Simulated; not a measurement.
How the surface energy of the (110) face of bcc Rb moves with the method

No measured value is used here.

```csv
level (code),value (J/m²)
LDA,0.10
PBE,0.08
PBEsol,0.09
```

Computed faces are unreconstructed. Each level is taken at its own relaxed cell. The program's density-functional and Hartree–Fock values are scalar-relativistic unless marked +SOC, with PAW data made under PBE.

The program is an electronic-structure code.
